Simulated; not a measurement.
C₃H₇N, SMILES `C=CCN`. Total charge 0; spin multiplicity 1. The structure was optimised at the PBE0-D4/def2-TZVP level. It is one conformer, not always the lowest.

```xyz
11

C     0.047    1.859    0.075
C    -0.417    0.653   -0.212
C     0.032   -0.614    0.436
N     0.493   -1.573   -0.564
H    -0.334    2.747   -0.416
H     0.829    2.002    0.815
H    -1.199    0.549   -0.964
H    -0.797   -0.999    1.055
H     0.861   -0.397    1.116
H     0.734   -2.451   -0.120
H    -0.250   -1.775   -1.222
```

Q: What is the dipole moment at ωB97M-V/def2-TZVPP? (Estimate.)

A: The calculation gave: 1.41 D, with components (-1.00, -0.81, 0.57) D in this frame, pointing from negative to positive charge.

Q: And with PBE, r2SCAN, B3LYP? (Estimate.)

A: the program gave: PBE 1.37 D, r2SCAN 1.40 D, B3LYP 1.40 D.

Q: Give the Mulliken charges with ωB97M-V, PBE, r2SCAN in def2-TZVPP. (An estimate is asked.)

A: the program gave:
| atom | ωB97M-V | PBE | r2SCAN |
| --- | --- | --- | --- |
| C1 | -0.22 | -0.20 | -0.19 |
| C2 | -0.09 | -0.10 | -0.09 |
| C3 | -0.05 | 0.00 | 0.13 |
| N4 | -0.27 | -0.33 | -0.35 |
| H5 | 0.10 | 0.09 | 0.08 |
| H6 | 0.08 | 0.07 | 0.06 |
| H7 | 0.09 | 0.07 | 0.05 |
| H8 | 0.10 | 0.07 | 0.04 |
| H9 | 0.08 | 0.06 | 0.02 |
| H10 | 0.10 | 0.13 | 0.12 |
| H11 | 0.10 | 0.13 | 0.12 |

B3LYP here is the variant with VWN-RPA as its local correlation; programs differ in this.

Wall times of runs on this molecule (11 atoms): PBE0-D4/def2-TZVPP single point, 1.9 s; B97M-V/def2-TZVPP single point, 6 s; wB97M-V/def2-TZVPP single point, 7 s; PBE0-D4/def2-TZVP relaxation, 14 s; PBE0-D4/def2-TZVP vibrational analysis, 86 s. They ran on 2 threads (processor not recorded). The program was a development build.
